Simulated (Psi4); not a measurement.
# C2H6O2 (ethylene glycol): PBE0/6-31G(d) (spherical functions), part 2 of 2

Psi4 1.11. The steps go on from the part before.

## Step 3: The distorted shape: energy and gradient at PBE0/6-31G(d) (spherical functions)

Input file c2h6o2.xyz:

```xyz
10
C2H6O2
O     -1.843291     0.047061     0.077916
C     -0.492091     0.449061     0.029616
C      0.314009    -0.556339     0.824516
O      1.686109    -0.232339     0.839416
H     -2.379991     0.710561    -0.359584
H     -0.344291     1.447061     0.462216
H     -0.009800     0.482600    -1.318200
H      0.132709    -1.563339     0.427216
H     -0.020191    -0.548639     1.863916
H      2.038409    -0.356539    -0.045184
```

Input file c2h6o2.py:

```python
import psi4

psi4.set_memory('1600 MB')
psi4.set_num_threads(1)
psi4.set_output_file('psi4.out', False)

with open('c2h6o2.xyz') as f:
    atoms = ''.join(f.readlines()[2:])
m = psi4.geometry('0 1\n' + atoms + 'symmetry c1')

options = {'basis': '6-31G*', 'reference': 'rks', 'puream': True, 'e_convergence': 1e-09, 'd_convergence': 1e-08, 'scf_type': 'pk', 'dft_radial_points': 99, 'dft_spherical_points': 590}
psi4.set_options(options)

e = psi4.gradient('pbe0')
print('gradient / Eh bohr^-1')
print(e.np.round(6))
```

Launch:

```
python c2h6o2.py
```

psi4.out:

```text
Psi4 1.11 release

gradient() will perform analytic gradient computation.

   => Loading Basis Set <=

    Name: 6-31G*
    Role: ORBITAL
    Keyword: BASIS

         ---------------------------------------------------------
                                   SCF
                              RKS Reference
                        1 Threads,   1525 MiB Core
         ---------------------------------------------------------

  ==> Geometry <==

    Molecular point group: c1
    Full point group: C1

    Geometry (in Angstrom), charge = 0, multiplicity = 1:

       Center              X                  Y                   Z               Mass
    ------------   -----------------  -----------------  -----------------  -----------------
         O           -1.758844081183     0.112792864726    -0.340556300013    15.994914619570
         C           -0.407644081183     0.514792864726    -0.388856300013    12.000000000000
         C            0.398455918817    -0.490607135274     0.406043699987    12.000000000000
         O            1.770555918817    -0.166607135274     0.420943699987    15.994914619570
         H           -2.295544081183     0.776292864726    -0.778056300013     1.007825032230
         H           -0.259844081183     1.512792864726     0.043743699987     1.007825032230
         H            0.074646918817     0.548331864726    -1.736672300013     1.007825032230
         H            0.217155918817    -1.497607135274     0.008743699987     1.007825032230
         H            0.064255918817    -0.482907135274     1.445443699987     1.007825032230
         H            2.122855918817    -0.290807135274    -0.463656300013     1.007825032230

  Running in c1 symmetry.

  Rotational constants: A =      0.95082  B =      0.13270  C =      0.12379 [cm^-1]
  Rotational constants: A =  28504.94980  B =   3978.29788  C =   3711.22636 [MHz]
  Nuclear repulsion =  129.480753384762920

  Charge       = 0
  Multiplicity = 1
  Electrons    = 34
  Nalpha       = 17
  Nbeta        = 17

  ==> Algorithm <==

  SCF Algorithm Type is PK.
  DIIS enabled.
  MOM disabled.
  Fractional occupation disabled.
  Guess Type is SAD.
  Energy threshold   = 1.00e-09
  Density threshold  = 1.00e-08
  Integral threshold = 1.00e-12

  ==> Primary Basis <==

  Basis Set: 6-31G*
    Blend: 6-31G*
    Number of shells: 36
    Number of basis functions: 68
    Number of Cartesian functions: 72
    Spherical Harmonics?: true
    Max angular momentum: 2

  ==> DFT Potential <==

   => LibXC <=

    Version 7.1.2

   => Composite Functional: PBE0 <=

    PBE0 Hyb-GGA Exchange-Correlation Functional

    Deriv               =              1
    GGA                 =           TRUE
    Meta                =          FALSE

    Exchange Hybrid     =           TRUE
    MP2 Hybrid          =          FALSE

   => Exchange Functionals <=

    0.7500   Perdew, Burke & Ernzerhof

   => Exact (HF) Exchange <=

    0.2500               HF

   => Correlation Functionals <=

    1.0000   Perdew, Burke & Ernzerhof

   => LibXC Density Thresholds  <==

    XC_HYB_GGA_XC_PBEH:  1.00E-15

   => Molecular Quadrature <=

    Radial Scheme          =       TREUTLER
    Pruning Scheme         =           NONE
    Nuclear Scheme         =       TREUTLER

    Blocking Scheme        =         OCTREE
    BS radius alpha        =              1
    Pruning alpha          =              1
    Radial Points          =             99
    Spherical Points       =            590
    Total Points           =         549515
    Total Blocks           =           3929
    Max Points             =            256
    Max Functions          =             67
    Weights Tolerance      =       1.00E-15

  ==> Integral Setup <==

  Using in-core PK algorithm.
   Calculation information:
      Number of atoms:                  10
      Number of AO shells:              36
      Number of primitives:             84
      Number of atomic orbitals:        72
      Number of basis functions:        68

      Integral cutoff                 1.00e-12
      Number of threads:                 1

  Performing in-core PK
  Using 5506062 doubles for integral storage.
  We computed 211333 shell quartets total.
  Whereas there are 222111 unique shell quartets.

  ==> DiskJK: Disk-Based J/K Matrices <==

    J tasked:                  Yes
    K tasked:                  Yes
    wK tasked:                  No
    Memory [MiB]:              184
    Schwarz Cutoff:          1E-12

  Cached 100.0% of DFT collocation blocks in 0.937 [GiB].

  Minimum eigenvalue in the overlap matrix is 5.7616048094E-03.
  Reciprocal condition number of the overlap matrix is 1.1954275277E-03.
    Using symmetric orthogonalization.

  ==> Pre-Iterations <==

  SCF Guess: Superposition of Atomic Densities via on-the-fly atomic UHF (no occupation information).

   -------------------------
    Irrep   Nso     Nmo
   -------------------------
     A         68      68
   -------------------------
    Total      68      68
   -------------------------

  ==> Iterations <==

                        Total Energy        Delta E     RMS |[F,P]|

   @RKS iter SAD:  -229.32970355638292   -2.29330e+02   0.00000e+00
   @RKS iter   1:  -229.71281662699300   -3.83113e-01   1.04790e-02 ADIIS/DIIS
   @RKS iter   2:  -229.59483387609595    1.17983e-01   1.33053e-02 ADIIS/DIIS
   @RKS iter   3:  -229.93909720730193   -3.44263e-01   9.97619e-04 ADIIS/DIIS
   @RKS iter   4:  -229.94058364901724   -1.48644e-03   5.08759e-04 ADIIS/DIIS
   @RKS iter   5:  -229.94109016835506   -5.06519e-04   6.68342e-05 DIIS
   @RKS iter   6:  -229.94109784271663   -7.67436e-06   2.77263e-05 DIIS
   @RKS iter   7:  -229.94109941709169   -1.57438e-06   3.86651e-06 DIIS
   @RKS iter   8:  -229.94109943772520   -2.06335e-08   1.87830e-06 DIIS
   @RKS iter   9:  -229.94109944475798   -7.03278e-09   3.72192e-07 DIIS
   @RKS iter  10:  -229.94109944504390   -2.85922e-10   3.99407e-08 DIIS
   @RKS iter  11:  -229.94109944504802   -4.12115e-12   6.27162e-09 DIIS
  Energy and wave function converged.

  ==> Post-Iterations <==

   Electrons on quadrature grid:
      Ntotal   =   33.9999985158 ; deviation = -1.484e-06

    Orbital Energies [Eh]
    ---------------------

    Doubly Occupied:

       1A    -19.227391     2A    -19.213200     3A    -10.301244
       4A    -10.268179     5A     -1.062207     6A     -1.046781
       7A     -0.755749     8A     -0.628536     9A     -0.545873
      10A     -0.508653    11A     -0.463189    12A     -0.445523
      13A     -0.400131    14A     -0.361383    15A     -0.335902
      16A     -0.281992    17A     -0.279184

    Virtual:

      18A      0.057999    19A      0.077904    20A      0.119335
      21A      0.151809    22A      0.170577    23A      0.208585
      24A      0.215339    25A      0.259863    26A      0.276166
      27A      0.546874    28A      0.586236    29A      0.590771
      30A      0.627067    31A      0.675489    32A      0.714167
      33A      0.793222    34A      0.822919    35A      0.824458
      36A      0.868918    37A      0.904661    38A      0.918498
      39A      0.976564    40A      1.000410    41A      1.009850
      42A      1.052485    43A      1.095533    44A      1.166060
      45A      1.249507    46A      1.384515    47A      1.440156
      48A      1.489606    49A      1.630502    50A      1.640780
      51A      1.701710    52A      1.727493    53A      1.778511
      54A      1.835563    55A      1.951455    56A      2.001569
      57A      2.059118    58A      2.081301    59A      2.164704
      60A      2.275292    61A      2.314216    62A      2.435777
      63A      2.470503    64A      2.485502    65A      2.579611
      66A      2.633211    67A      2.883619    68A      2.896905

    Final Occupation by Irrep:
              A
    DOCC [    17 ]
    NA   [    17 ]
    NB   [    17 ]

  @RKS Final Energy:  -229.94109944504802

   => Energetics <=

    Nuclear Repulsion Energy =            129.4807533847629202
    One-Electron Energy =                -570.3586852076372224
    Two-Electron Energy =                 233.6905372118328899
    DFT Exchange-Correlation Energy =     -22.7537048340066121
    Empirical Dispersion Energy =           0.0000000000000000
    VV10 Nonlocal Energy =                  0.0000000000000000
    Total Energy =                       -229.9410994450480246

Computation Completed

Properties will be evaluated at   0.000000,   0.000000,   0.000000 [a0]

Properties computed using the SCF density matrix

 Multipole Moments:

 ------------------------------------------------------------------------------------
     Multipole            Electronic (a.u.)      Nuclear  (a.u.)        Total (a.u.)
 ------------------------------------------------------------------------------------

 L = 1.  Multiply by 2.5417464519 to convert [e a0] to [Debye]
 Dipole X            :         -0.1964396           -0.0716353           -0.2680748
 Dipole Y            :         -0.1928461            0.5304393            0.3375933
 Dipole Z            :          0.7800284           -1.3874940           -0.6074655
 Magnitude           :                                                    0.7448810

 ------------------------------------------------------------------------------------

	total time  =         13 seconds =       0.22 minutes

         ------------------------------------------------------------
                                   SCF GRAD
         ------------------------------------------------------------

  ==> Geometry <==

    Molecular point group: c1
    Full point group: C1

    Geometry (in Angstrom), charge = 0, multiplicity = 1:

       Center              X                  Y                   Z               Mass
    ------------   -----------------  -----------------  -----------------  -----------------
         O           -1.758844081183     0.112792864726    -0.340556300013    15.994914619570
         C           -0.407644081183     0.514792864726    -0.388856300013    12.000000000000
         C            0.398455918817    -0.490607135274     0.406043699987    12.000000000000
         O            1.770555918817    -0.166607135274     0.420943699987    15.994914619570
         H           -2.295544081183     0.776292864726    -0.778056300013     1.007825032230
         H           -0.259844081183     1.512792864726     0.043743699987     1.007825032230
         H            0.074646918817     0.548331864726    -1.736672300013     1.007825032230
         H            0.217155918817    -1.497607135274     0.008743699987     1.007825032230
         H            0.064255918817    -0.482907135274     1.445443699987     1.007825032230
         H            2.122855918817    -0.290807135274    -0.463656300013     1.007825032230

  Nuclear repulsion =  129.480753384762920

  ==> Basis Set <==

  Basis Set: 6-31G*
    Blend: 6-31G*
    Number of shells: 36
    Number of basis functions: 68
    Number of Cartesian functions: 72
    Spherical Harmonics?: true
    Max angular momentum: 2

  ==> DirectJKGrad: Integral-Direct SCF Gradients <==

    Gradient:                    1
    J tasked:                  Yes
    K tasked:                  Yes
    wK tasked:                  No
    Integrals threads:           1
    Schwarz Cutoff:          1E-12

  ==> DFT Potential <==

   => LibXC <=

    Version 7.1.2

   => Composite Functional: PBE0 <=

    PBE0 Hyb-GGA Exchange-Correlation Functional

    Deriv               =              1
    GGA                 =           TRUE
    Meta                =          FALSE

    Exchange Hybrid     =           TRUE
    MP2 Hybrid          =          FALSE

   => Exchange Functionals <=

    0.7500   Perdew, Burke & Ernzerhof

   => Exact (HF) Exchange <=

    0.2500               HF

   => Correlation Functionals <=

    1.0000   Perdew, Burke & Ernzerhof

   => LibXC Density Thresholds  <==

    XC_HYB_GGA_XC_PBEH:  1.00E-15

   => Molecular Quadrature <=

    Radial Scheme          =       TREUTLER
    Pruning Scheme         =           NONE
    Nuclear Scheme         =       TREUTLER

    Blocking Scheme        =         OCTREE
    BS radius alpha        =              1
    Pruning alpha          =              1
    Radial Points          =             99
    Spherical Points       =            590
    Total Points           =         549515
    Total Blocks           =           3929
    Max Points             =            256
    Max Functions          =             67
    Weights Tolerance      =       1.00E-15

  -Total Gradient:
     Atom            X                  Y                   Z
    ------   -----------------  -----------------  -----------------
       1       -0.016059112665     0.002071515020    -0.000253344747
       2       -0.006509030928     0.003765380860     0.060711623081
       3       -0.007290653179     0.001210203261     0.009635406062
       4        0.002628398671    -0.001213396405    -0.008752916422
       5        0.002322517365    -0.005190128910     0.002774050818
       6       -0.002145022591    -0.002101936057     0.007368934495
       7        0.024484403000     0.000489591539    -0.076224849317
       8        0.001189122065     0.001619675164    -0.000105740961
       9        0.001175447049    -0.001431663877    -0.001463318901
      10        0.000200131503     0.000775552425     0.006310833372

	total time  =          4 seconds =       0.07 minutes
```

The script printed:

```text
gradient / Eh bohr^-1
[[-0.016059  0.002072 -0.000253]
 [-0.006509  0.003765  0.060712]
 [-0.007291  0.00121   0.009635]
 [ 0.002628 -0.001213 -0.008753]
 [ 0.002323 -0.00519   0.002774]
 [-0.002145 -0.002102  0.007369]
 [ 0.024484  0.00049  -0.076225]
 [ 0.001189  0.00162  -0.000106]
 [ 0.001175 -0.001432 -0.001463]
 [ 0.0002    0.000776  0.006311]]
```

It took 18 s on 1 thread of Intel Xeon Platinum 8488C (Sapphire Rapids), shared host; peak memory 1.3 GiB.

## Step 4: Results

The summary covers parts 1 to 2.

Level: PBE0/6-31G* (spherical functions).

| quantity | value |
| --- | --- |
| first shape: total energy | -229.97475 Eh |
| first shape: dipole moment | 2.30 D |
| first shape: HOMO energy | -7.60 eV |
| first shape: LUMO energy | 2.16 eV |
| first shape: HOMO–LUMO gap | 9.76 eV |
| distorted shape: total energy | -229.94110 Eh |
| distorted shape: dipole moment | 1.89 D |
| distorted shape: HOMO energy | -7.60 eV |
| distorted shape: LUMO energy | 1.58 eV |
| distorted shape: HOMO–LUMO gap | 9.18 eV |
| distorted shape: largest force on an atom | 4.117 eV/Å |
| energy change with the C2–H7 bond stretched from 1.101 to 1.432 Å | 0.916 eV |

**Reading.** With the C2–H7 bond stretched from 1.101 to 1.432 Å the energy rises by 0.92 eV (88.4 kJ/mol). The first shape isn't relaxed at this level, so the change isn't measured from a minimum.
